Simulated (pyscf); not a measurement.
Single points on ωB97X-D3(BJ)/def2-SVP structures (PySCF, gas phase).

Task: `[CH3][SiH2][Cl]` + `[Cl]` [doublet] → `[CH3][SiH]([Cl])[Cl]` + `[H]` [doublet]
Surface: doublet. Broken: H–Si. Formed: Cl–Si. Give ΔE‡ and ΔE from PBE/def2-TZVP, relative to the separated reactants.

Result: ΔE‡ = -0.55 eV, ΔE = -0.90 eV. ωB97M-D3(BJ)/def2-TZVP gives -0.09 eV and -0.79 eV. Zero-point energy shifts the barrier by -0.06 eV. It is a substitution at Si, with an imaginary mode of 210i cm⁻¹. On the reactant side the descent ends in a complex, 0.34 eV under the separated species and 0.17 eV under the saddle at ωB97X-D3(BJ)/def2-TZVP. The saddle lies under the separated reactants at ωB97X-D3(BJ) too, as it follows a bound complex: a submerged barrier. The PBE value is a single point on the ωB97X-D3(BJ) saddle; PBE's own saddle was not sought. This saddle turned up in a search for another step; its sides and bond changes are read from the two ends of the descent. One saddle was located; it need not be the lowest between these sides. The angle at the attacked Si is 60° (front-side attack). Left out: the spin-orbit lowering of Cl.
